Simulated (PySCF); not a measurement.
Gas-phase reaction: 4 C4H6 (cyclic) = C4H8 (isobutene) + 4 C3H4 (cyclic)

Energies from PySCF (xtb for GFN2), thermal terms from the rigid-rotor harmonic-oscillator model, ideal gas at 1 bar. The comparison is the NASA 1993 polynomial table, which mixes measured and estimated data. † marks an energy on the PBE0/def2-TZVP geometry and frequencies; other levels use their own. MP2 freezes the core. 6-31G* has spherical d functions here. All species are closed-shell singlets. B3LYP is the form with VWN-RPA correlation. MP2 isn't extrapolated to the basis-set limit. The table's entry may be an old estimate for C4H6 (cyclic), C3H4 (cyclic) (not checked at source).

| level | ΔH°(298 K), kJ |
|---|---|
| table | 464.5 |
| B3LYP/6-31G* | 473.1 |
| BLYP/def2-TZVP† | (withheld) |
| GFN2-xTB | (withheld) |
| HF/6-31G* | (withheld) |
| MP2/def2-SVP† | 461.9 |
| PBE/def2-TZVP† | 456.4 |
| PBE0/def2-TZVP | (withheld) |
| r2SCAN/def2-TZVP† | 456.0 |

Q: Fill in the missing entries.

A: 
- BLYP/def2-TZVP†, ΔH°(298 K), kJ: 401.8
- GFN2-xTB, ΔH°(298 K), kJ: 572.5
- HF/6-31G*, ΔH°(298 K), kJ: 485.5
- PBE0/def2-TZVP, ΔH°(298 K), kJ: 482.0
